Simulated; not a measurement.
Work function of relaxed, unreconstructed slabs of hcp Be (eV), each level at its own lattice constant:

| face | atoms in the slab | LDA | PBE | PBEsol | r²SCAN |
|---|---|---|---|---|---|
| (0001) | 8 | 5.55 | 5.32 | 5.39 | 5.38 |
| (10-10) | 14 | 4.67 | 4.50 | 4.55 | 4.51 |
| (10-11) | 16 | 5.25 | 4.21 | 4.28 | 4.20 |
| (11-20) | 24 | 3.99 | 3.82 | 3.86 | ? |

The LDA slab of (10-11) has another termination than the slabs of the other three levels, so its 5.25 eV can't be compared with their values.

Estimate the withheld value from the difference of r²SCAN and PBE on the other faces.

Differences: (0001) 0.06, (10-10) 0.01, (10-11) -0.01; mean 0.02. For the (11-20) face: 3.82 + (0.02) = 3.84 eV. The run gives 3.78 eV.

The lowest value belongs to the (11-20) face at every level.

The program's density-functional and Hartree–Fock values are scalar-relativistic unless marked +SOC, with PAW data made under PBE.

The program is an electronic-structure code.
